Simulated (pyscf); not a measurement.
## Routes from `[SiH4]` + `[SiH2]=[N][SiH3]`

Candidate steps break at most two bonds and form at most two. Each was searched with GFN2-xTB (tblite) first. Single points on ωB97X-D3(BJ)/def2-SVP structures (PySCF, gas phase). Energies: ωB97M-D3(BJ)/def2-TZVP, kcal/mol, from the separated reactants, singlet surface; ΔG‡ with ideal gas, 1 atm, RRHO with modes under 100 cm⁻¹ raised to 100, one conformer, R ln 2 for chiral ones without a mode under 150 cm⁻¹.

```tsv
products	type	ΔE‡	ΔE	ΔG‡ 298 K	ΔG‡ 900 K	ν‡ (cm⁻¹)
H₃Si–N(SiH₃)–SiH₃	addition across a multiple bond or ene-type step	1.1	-60.2	13.2	34.7	242i
H₃Si–NH–SiH₂–SiH₃	addition across a multiple bond or ene-type step	30.3	-45.0	39.6	58.6	1589i
```

Row 1: On the reactant side the descent ends in a complex, which lies under both the separated species and the saddle at ωB97X-D3(BJ)/def2-SVP. 

Plain bond fissions and candidates not yet searched are not listed, and one of them may be faster. Each barrier is that of the saddle found; lower ones may exist.
